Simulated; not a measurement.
**How the smallest direct gap on the k points sampled of rock-salt RbCl moves with the method**

No measured value is used here.

| level (code) | value (eV) |
|---|---|
| LDA+SOC | 4.49 |
| PBEsol+SOC | 4.79 |
| B3LYP (VWN-RPA form) | 6.55 |
| Hartree–Fock | 13.12 |
| G0W0@PBE | 7.87 ± 0.005 |

Computed values are for a static lattice. Levels without +SOC have no spin–orbit coupling; where heavier elements are present it shifts gaps, mostly down, and can invert bands.  A ± on a computed value is a rough bar: the spread of its extrapolation, a floor set from checks against published values, or a statistical error. Values are at the measured cell. Cutoffs and k meshes differ between the levels. The program's density-functional and Hartree–Fock values are scalar-relativistic unless marked +SOC, with PAW data made under PBE.

The program is a quantum-chemistry and plane-wave code.
